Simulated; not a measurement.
The input, for the program:

```yaml
crystal:
  periodic: [false, false, false]
  atoms:
    - {symbol: Hf, position_ang: [0.000000, 0.000000, 0.000000]}
    - {symbol: Si, position_ang: [0.000000, 0.000000, 2.310058]}
basis:
  gaussian: {orbitals: def2-SVP}
correlation: {active_space: {window: {electrons: 2, orbitals: 2}}}
magnetization: {spin_polarized: true, initial_magnetization: 0}
```

```sh
$ dft run in.yaml --threads 1 --pin off --events-out ev --progress --plain --max-ram 2393MiB
```

How does this run end?

Refused. The input was made wrong on purpose (active space on unrestricted orbitals), so the run isn't a sound calculation of what was asked.
```
Error: invalid value for `correlation.active_space`: it starts from restricted Hartree–Fock orbitals; set hamiltonian.xc: hf without magnetization.spin_polarized
```

Time and hardware: the run behind this (2 atoms in its input) lasted 0.03 s of wall time on one thread of Arm Neoverse V1. The host was shared, so the time is rough. The program was a development build.
